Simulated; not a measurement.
Born–Oppenheimer molecular dynamics of CH$_{4}$NSi (7 atoms, charge 0, multiplicity 2). It starts from a relaxed structure.

These are results of an electronic-structure code, UKS PBE0-D4/def2-SVP, not measurements.

```json
{
 "ensemble": "NVE (velocity Verlet)",
 "time step": "0.5 fs",
 "steps asked": "150",
 "starting velocities drawn for": "200 K",
 "seed": "655520"
}
```

Frames 5 fs apart, positions in Å, forces in eV/Å.

Velocities at 15.0 fs (Å/ps):

```
C -3.77 -0.60 0.80
N 0.92 -0.90 -0.53
Si -0.17 0.84 0.71
H 1.98 -1.50 -1.50
H 18.89 9.39 -13.75
H 14.13 -12.94 -6.68
H 1.86 1.23 0.01
```

```xyz
7
Properties=species:S:1:pos:R:3:forces:R:3 time_fs=15.0 energy_less_start_eV=0.061 T=105
C -0.630 0.018 -0.736 -0.53 0.09 0.05
N -1.093 -0.356 0.552 -0.29 -0.22 -0.35
Si 0.577 0.061 0.713 0.50 0.61 -0.17
H -0.237 -0.741 -1.434 0.29 -0.30 0.04
H -1.242 0.737 -1.318 0.12 0.04 0.28
H 1.787 -0.778 0.500 -0.17 -0.16 0.02
H 0.826 1.286 1.508 0.08 -0.06 0.15
7
Properties=species:S:1:pos:R:3:forces:R:3 time_fs=20.0 energy_less_start_eV=0.071 T=91
C -0.651 0.014 -0.734 0.49 -0.49 -0.26
N -1.091 -0.362 0.547 -0.35 0.14 -0.28
Si 0.580 0.067 0.715 0.80 -0.07 -0.32
H -0.204 -0.761 -1.417 0.00 0.20 0.32
H -1.151 0.784 -1.345 -0.34 0.01 0.28
H 1.796 -0.828 0.478 -0.66 0.32 0.15
H 0.845 1.282 1.524 0.05 -0.12 0.10
7
Properties=species:S:1:pos:R:3:forces:R:3 time_fs=25.0 energy_less_start_eV=0.068 T=95
C -0.664 0.003 -0.735 0.54 0.27 0.35
N -1.095 -0.365 0.537 -0.19 0.23 0.13
Si 0.588 0.073 0.715 -0.75 0.49 -0.07
H -0.159 -0.758 -1.350 0.10 -0.12 -0.41
H -1.129 0.826 -1.306 -0.30 -0.28 0.03
H 1.688 -0.833 0.483 0.60 -0.55 -0.08
H 0.876 1.252 1.564 0.01 -0.06 0.06
7
Properties=species:S:1:pos:R:3:forces:R:3 time_fs=30.0 energy_less_start_eV=0.054 T=117
C -0.665 -0.005 -0.731 0.73 0.14 0.00
N -1.103 -0.365 0.529 0.09 0.05 0.53
Si 0.591 0.081 0.714 -0.28 -0.45 -0.21
H -0.107 -0.755 -1.353 -0.32 0.33 -0.12
H -1.179 0.810 -1.265 -0.12 -0.25 -0.31
H 1.669 -0.927 0.479 -0.08 0.17 0.09
H 0.909 1.208 1.618 -0.02 0.01 0.03
7
Properties=species:S:1:pos:R:3:forces:R:3 time_fs=35.0 energy_less_start_eV=0.053 T=119
C -0.654 -0.007 -0.727 -0.03 0.78 -0.25
N -1.108 -0.363 0.530 0.32 -0.19 0.58
Si 0.592 0.087 0.712 0.02 -0.79 -0.15
H -0.111 -0.703 -1.394 0.00 -0.27 -0.09
H -1.255 0.735 -1.284 0.13 -0.08 -0.13
H 1.648 -0.992 0.492 -0.38 0.56 0.13
H 0.937 1.162 1.675 -0.07 -0.02 -0.10
7
Properties=species:S:1:pos:R:3:forces:R:3 time_fs=40.0 energy_less_start_eV=0.087 T=66
C -0.642 0.003 -0.728 -0.18 0.21 -0.45
N -1.109 -0.365 0.540 0.36 -0.19 0.08
Si 0.592 0.087 0.708 -0.94 0.29 0.05
H -0.128 -0.694 -1.441 -0.03 -0.18 0.44
H -1.304 0.646 -1.334 0.17 0.30 0.12
H 1.569 -0.960 0.529 0.70 -0.53 -0.13
H 0.949 1.117 1.711 -0.08 0.12 -0.11
7
Properties=species:S:1:pos:R:3:forces:R:3 time_fs=45.0 energy_less_start_eV=0.070 T=92
C -0.634 0.017 -0.736 -0.25 -0.28 0.22
N -1.103 -0.370 0.551 0.12 0.00 -0.36
Si 0.585 0.087 0.705 0.03 -0.45 -0.10
H -0.146 -0.733 -1.402 0.05 -0.12 0.21
H -1.313 0.621 -1.360 0.18 0.38 0.16
H 1.606 -1.002 0.546 -0.08 0.27 -0.04
H 0.943 1.100 1.721 -0.05 0.19 -0.08
7
Properties=species:S:1:pos:R:3:forces:R:3 time_fs=50.0 energy_less_start_eV=0.066 T=99
C -0.630 0.027 -0.741 -0.06 -0.53 0.78
N -1.096 -0.374 0.557 -0.36 0.18 -0.43
Si 0.579 0.085 0.700 0.71 -0.43 0.03
H -0.156 -0.797 -1.318 -0.05 0.16 -0.28
H -1.277 0.678 -1.351 0.20 0.07 0.06
H 1.640 -0.998 0.551 -0.37 0.51 0.00
H 0.924 1.123 1.708 -0.07 0.05 -0.17
7
Properties=species:S:1:pos:R:3:forces:R:3 time_fs=55.0 energy_less_start_eV=0.064 T=101
C -0.628 0.026 -0.730 0.20 -0.49 0.51
N -1.095 -0.376 0.556 -0.71 0.18 -0.19
Si 0.577 0.079 0.697 -0.02 0.65 0.26
H -0.176 -0.825 -1.292 -0.10 0.34 -0.39
H -1.199 0.754 -1.326 -0.01 -0.15 -0.02
H 1.619 -0.905 0.552 0.67 -0.60 -0.12
H 0.890 1.161 1.660 -0.04 0.07 -0.05
7
Properties=species:S:1:pos:R:3:forces:R:3 time_fs=60.0 energy_less_start_eV=0.030 T=153
C -0.622 0.017 -0.711 0.09 0.14 -0.48
N -1.105 -0.375 0.552 -0.58 0.00 0.17
Si 0.577 0.078 0.695 0.90 -0.20 0.25
H -0.213 -0.787 -1.355 0.09 -0.02 -0.14
H -1.123 0.800 -1.302 -0.27 -0.12 0.07
H 1.704 -0.903 0.534 -0.27 0.18 0.08
H 0.848 1.215 1.599 0.04 0.04 0.05
7
Properties=species:S:1:pos:R:3:forces:R:3 time_fs=65.0 energy_less_start_eV=0.064 T=102
C -0.614 0.009 -0.701 0.06 0.34 -1.18
N -1.125 -0.374 0.550 -0.05 -0.24 0.25
Si 0.583 0.075 0.695 0.73 -0.15 0.29
H -0.236 -0.743 -1.441 -0.02 -0.03 0.43
H -1.108 0.817 -1.263 -0.31 -0.03 0.06
H 1.747 -0.879 0.531 -0.47 0.26 0.16
H 0.813 1.274 1.546 0.07 -0.16 0.00
7
Properties=species:S:1:pos:R:3:forces:R:3 time_fs=70.0 energy_less_start_eV=0.085 T=69
C -0.606 0.010 -0.711 -0.37 0.85 -0.08
N -1.145 -0.377 0.552 0.61 -0.33 0.00
Si 0.595 0.073 0.698 -1.05 0.80 0.05
H -0.257 -0.723 -1.452 0.05 -0.46 0.00
H -1.158 0.824 -1.212 0.02 -0.09 -0.10
H 1.712 -0.820 0.560 0.63 -0.71 0.01
H 0.795 1.302 1.496 0.12 -0.05 0.12
```

Of the whole run (75 fs, mean temperature of the second half 99 K): The conserved energy stayed within 0.059 meV per atom of its start (net change 0.035 meV per atom), so the integration is sound. The temperature averaged 0.49 of the 200 K drawn at the start: a run that starts near a minimum puts about half its kinetic energy into the potential. A run of 0.075 ps of so small a system gives no equilibrium averages.

The run took 17 min on 1 thread of AMD EPYC (Zen 3), on a shared host, peak memory 0.16 GiB.
